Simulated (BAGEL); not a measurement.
# PBE0/6-31G(d) (density fitting with qzvpp-jkfit, spherical functions) run of C2HCl2F (SMILES F/C(Cl)=C\Cl)

Aim: the energy change on altering one bond length of C2HCl2F at PBE0/6-31G* (density fitting with qzvpp-jkfit, spherical functions), from 2 runs. 

The results are computed with BAGEL 1.2.2.

3 further runs of the same task are left out: 1 that didn't finish, 2 set aside as unsound or not needed.

**1. The system as given**

The species is C2HCl2F (6 atoms), meant as a singlet with charge 0. As SMILES, `F/C(Cl)=C\Cl`. The shape is that of a GFN2-xTB optimisation.

Bond lengths: F1–C2 1.332 Å, C2–Cl3 1.712 Å, C2–C4 1.328 Å, C4–Cl5 1.712 Å, C4–H6 1.076 Å. Angles: F1–C2–Cl3 113.2°, F1–C2–C4 123.3°, Cl3–C2–C4 123.6°, C2–C4–Cl5 122.6°, C2–C4–H6 121.3°, Cl5–C4–H6 116.1°.

**2. A single-point energy at PBE0/6-31G(d) (density fitting with qzvpp-jkfit, spherical functions)**

input.json

```json
{ "bagel": [

{
  "title": "molecule",
  "basis": "6-31gs.json",
  "df_basis": "qzvpp-jkfit",
  "angstrom": "true",
  "geometry": [
    { "atom": "F", "xyz": [       0.348850,      -1.453280,      -0.886360 ] },
    { "atom": "C", "xyz": [       0.270440,      -0.562230,       0.101120 ] },
    { "atom": "Cl", "xyz": [       0.956130,      -1.120330,       1.567750 ] },
    { "atom": "C", "xyz": [      -0.283340,       0.635940,      -0.041140 ] },
    { "atom": "Cl", "xyz": [      -0.962500,       1.168130,      -1.520210 ] },
    { "atom": "H", "xyz": [      -0.329590,       1.331780,       0.778840 ] }
  ]
},

{ "title": "ks", "xc_func": "pbe0", "charge": 0 },

{ "title": "print", "file": "orbitals.molden", "orbitals": "true" }

]}
```

The basis set 6-31G* is read from a file made from the Basis Set Exchange's data (not shown).

Run with:

```
$ BAGEL_NUM_THREADS=1 BAGEL input.json > input.out
```

The program printed:

```text
* using 1 threads per process

  ===============================================================
  ===============================================================

  *** Geometry ***

  { "atom" : "F", "xyz" : [      0.659231,     -2.746301,     -1.674978 ] },
  { "atom" : "C", "xyz" : [      0.511058,     -1.062461,      0.191089 ] },
  { "atom" : "Cl", "xyz" : [      1.806824,     -2.117117,      2.962618 ] },
  { "atom" : "C", "xyz" : [     -0.535435,      1.201752,     -0.077743 ] },
  { "atom" : "Cl", "xyz" : [     -1.818861,      2.207446,     -2.872781 ] },
  { "atom" : "H", "xyz" : [     -0.622835,      2.516699,      1.471794 ] },

  Number of auxiliary basis functions:      501

  Since a DF basis is specified, we compute 2- and 3-index integrals:
    o Being stored without compression. Storage requirement is 0.026 GB

  Number of basis functions:       80
  Number of electrons      :       56

    * METHOD: MOLECULE                             0.22

  *** Kohn-Sham DFT ***

    * Removing 11023 points whose weight is below 1.00e-10
    * Grid points: 78413

  === Nuclear Repulsion ===
   258.4809881437

       - DIIS with orbital gradients will be used.

  === KS iteration (pbe0 / 6-31gs.json) ===
      0      -1073.49486134          0.12854997           0.27
      1      -1034.49630398          0.15863611           0.26
      2      -1022.74453932          0.19681511           0.27
      3      -1089.08331643          0.08603388           0.27
      4      -1089.21485450          0.09037917           0.27
      5      -1095.12342781          0.05129096           0.27
      6      -1095.79063825          0.03397798           0.27
      7      -1096.18589901          0.02450734           0.27
      8      -1096.47318896          0.00477211           0.27
      9      -1096.48383348          0.00164876           0.27
     10      -1096.48589092          0.00056830           0.27
     11      -1096.48609433          0.00008644           0.27
     12      -1096.48609749          0.00003811           0.26
     13      -1096.48609811          0.00001428           0.26
     14      -1096.48609820          0.00000546           0.26
     15      -1096.48609822          0.00000158           0.27
     16      -1096.48609822          0.00000031           0.27
     17      -1096.48609822          0.00000012           0.26
     18      -1096.48609822          0.00000003           0.27
     19      -1096.48609822          0.00000002           0.26
     20      -1096.48609822          0.00000000           0.26
    * SCF iteration converged.

    * Permanent dipole moment:
           (   -0.033773,    -0.230328,    -0.432291) a.u.

    * METHOD: KS                                   5.89

    * METHOD: PRINT                                0.01

  ===============================================================
```

Wall time 6.3 s (1 thread of Arm Neoverse V2, shared host); peak memory 0.34 GiB.

**3. The distorted shape, same level**

calc.json

```json
{ "bagel" : [

{
  "title" : "molecule",
  "basis" : "6-31gs.json",
  "df_basis" : "qzvpp-jkfit",
  "angstrom" : true,
  "geometry" : [
    { "atom" : "F", "xyz" : [    0.625740,   -2.052365,   -0.815230 ] },
    { "atom" : "C", "xyz" : [    0.547330,   -1.161315,    0.172250 ] },
    { "atom" : "Cl", "xyz" : [    1.233020,   -1.719415,    1.638880 ] },
    { "atom" : "C", "xyz" : [   -0.283340,    0.635940,   -0.041140 ] },
    { "atom" : "Cl", "xyz" : [   -0.962500,    1.168130,   -1.520210 ] },
    { "atom" : "H", "xyz" : [   -0.329590,    1.331780,    0.778840 ] }
  ]
},
{
  "title" : "ks",
  "xc_func" : "pbe0"
},
{
  "title" : "print",
  "file" : "orbitals.molden",
  "orbitals" : true
}

]}
```

The basis set 6-31G* is read from a file made from the Basis Set Exchange's data (not shown).

Run with:

```
$ BAGEL_NUM_THREADS=1 BAGEL calc.json > calc.out
```

The program printed:

```text
* using 1 threads per process

  ===============================================================
  ===============================================================

  *** Geometry ***

  { "atom" : "F", "xyz" : [      1.182477,     -3.878408,     -1.540561 ] },
  { "atom" : "C", "xyz" : [      1.034304,     -2.194567,      0.325505 ] },
  { "atom" : "Cl", "xyz" : [      2.330070,     -3.249223,      3.097034 ] },
  { "atom" : "C", "xyz" : [     -0.535435,      1.201752,     -0.077743 ] },
  { "atom" : "Cl", "xyz" : [     -1.818861,      2.207446,     -2.872781 ] },
  { "atom" : "H", "xyz" : [     -0.622835,      2.516699,      1.471794 ] },

  Number of auxiliary basis functions:      501

  Since a DF basis is specified, we compute 2- and 3-index integrals:
    o Being stored without compression. Storage requirement is 0.026 GB

  Number of basis functions:       80
  Number of electrons      :       56

    * METHOD: MOLECULE                             0.21

  *** Kohn-Sham DFT ***

    * Removing 9858 points whose weight is below 1.00e-10
    * Grid points: 79578

  === Nuclear Repulsion ===
   234.2275433738

       - DIIS with orbital gradients will be used.

  === KS iteration (pbe0 / 6-31gs.json) ===
      0      -1069.59768727          0.12023842           0.29
      1      -1021.33136681          0.13097108           0.27
      2      -1020.64518216          0.18155321           0.27
      3      -1072.28822300          0.10524734           0.26
      4      -1090.76358149          0.07559440           0.26
      5      -1086.54111867          0.08368597           0.26
      6      -1094.46823365          0.05053137           0.26
      7      -1079.24915467          0.13037937           0.26
      8      -1095.43593285          0.03543845           0.26
      9      -1096.15047195          0.01754436           0.26
     10      -1096.29575833          0.00475225           0.27
     11      -1096.30691568          0.00176198           0.27
     12      -1096.30858308          0.00098022           0.27
     13      -1096.30933393          0.00017388           0.27
     14      -1096.30934981          0.00002248           0.27
     15      -1096.30934985          0.00002538           0.27
     16      -1096.30934908          0.00004558           0.27
     17      -1096.30935022          0.00000574           0.27
     18      -1096.30935023          0.00000266           0.26
     19      -1096.30935023          0.00000182           0.26
     20      -1096.30935024          0.00000079           0.27
     21      -1096.30935024          0.00000062           0.27
     22      -1096.30935024          0.00000010           0.27
     23      -1096.30935024          0.00000003           0.28
     24      -1096.30935024          0.00000002           0.28
     25      -1096.30935024          0.00000001           0.27
     26      -1096.30935024          0.00000000           0.27
    * SCF iteration converged.

    * Permanent dipole moment:
           (   -0.079701,    -0.100599,    -0.401962) a.u.

    * METHOD: KS                                   7.56

    * METHOD: PRINT                                0.01

  ===============================================================
```

Run time: 8.1 s. Hardware: 1 thread of Arm Neoverse V2, shared host; peak memory 0.34 GiB.

**4. Results**

Level: PBE0/6-31G* (density fitting with qzvpp-jkfit, spherical functions).

| quantity | value |
| --- | --- |
| first shape: total energy | -1096.48610 Eh |
| first shape: dipole moment | 1.25 D |
| first shape: HOMO energy | -7.30 eV |
| first shape: LUMO energy | -0.10 eV |
| first shape: HOMO–LUMO gap | 7.20 eV |
| distorted shape: total energy | -1096.30935 Eh |
| distorted shape: dipole moment | 1.07 D |
| distorted shape: HOMO energy | -5.63 eV |
| distorted shape: LUMO energy | -2.32 eV |
| distorted shape: HOMO–LUMO gap | 3.31 eV |
| energy change with the C2–C4 bond stretched from 1.328 to 1.991 Å | 4.810 eV |

In words: With the C2–C4 bond stretched from 1.328 to 1.991 Å the energy rises by 4.81 eV (464 kJ/mol). The first shape isn't relaxed at this level, so the change isn't measured from a minimum. A restricted reference can't describe the breaking bond well at this length.
